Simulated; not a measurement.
Breaking the B1–H2 bond in BH (multiplicity 1 held). Energies count from the point at 1.233 Å.


R- and RO- levels are restricted; in cc, def2 and unpolarised 6-31G sets they are followed outwards from rest. U- levels take the lowest unrestricted solution at each point, which mixes spins at long bonds. Full CI gives the lowest state of the spin. Curves can end on different states.

Frozen-core correlation.

Run with Gaussian orbitals. Values without a source in brackets are computed.

The comparison value is 79.07 kcal/mol (FCI/cc-pVDZ). Full CI is exact for the correlated electrons in its own basis alone.

Question: Order these levels by the size of their error in the energy at R = 4.932 Å, against full CI in the same basis, smallest first: R-HF/cc-pVDZ, R-MP2/cc-pVDZ, U-MP2/cc-pVDZ, R-CCSDT/cc-pVDZ, R-CCSD(T)/cc-pVDZ. Give each level's value less the comparison value.

Answer: R-CCSDT/cc-pVDZ (-0.03 kcal/mol), U-MP2/cc-pVDZ (-6.69 kcal/mol), R-CCSD(T)/cc-pVDZ (-11.13 kcal/mol), R-MP2/cc-pVDZ (27.28 kcal/mol), R-HF/cc-pVDZ (87.91 kcal/mol)

R-CCSD(T) falls below full CI at this length because its perturbative triples overshoot on a restricted reference as the bond breaks, which is a failure of the method and not the bond's true energy.

Doubts at one or more of the structures used: a restricted determinant that unrestricted orbitals would lower (R-HF/cc-pVDZ, R-MP2/cc-pVDZ, R-CCSDT/cc-pVDZ, R-CCSD(T)/cc-pVDZ); a spin-contaminated determinant (U-MP2/cc-pVDZ); other coupled-cluster roots lie near (R-CCSDT/cc-pVDZ, R-CCSD(T)/cc-pVDZ); T1 above 0.05 (R-CCSDT/cc-pVDZ, R-CCSD(T)/cc-pVDZ).
